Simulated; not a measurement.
The volume per atom in a series of structures.

Cell A: AgI (wurtzite, P6₃mc), 4 atoms in the cell, k-point mesh 12×12×6 on the run's own vectors.
```
AgI
1.0
    4.69089     0.00000     0.00000
   -2.34544     4.06243     0.00000
    0.00000     0.00000     7.64764
Ag I
2 2
Direct
  0.33333   0.66667   0.00190
  0.66667   0.33333   0.50190
  0.33333   0.66667   0.37800
  0.66667   0.33333   0.87800
```

Cell B: AgI (rock salt, Fm-3m), 2 atoms in the cell; this is a structure built by hand that this text hasn't matched to a measured one, k-point mesh 10×10×10 on the run's own vectors.
```
CELL_PARAMETERS angstrom
      0.00000     3.07902     3.07902
      3.07902     0.00000     3.07902
      3.07902     3.07902     0.00000
ATOMIC_POSITIONS crystal
  I  0.00000 0.00000 0.00000
  Ag 0.50000 0.50000 0.50000
```

Plane-wave PAW calculations with the program, its default PAW set. Each column's cells are at rest at that level. Cells are local rest points, mostly with their start's symmetry. The meshes named are those of the closing points.

Values (Å³):

```
system    PBE
------  -----
A       36.43
B       29.19
```

With PBE the value of A exceeds that of B by 7.24 Å³.
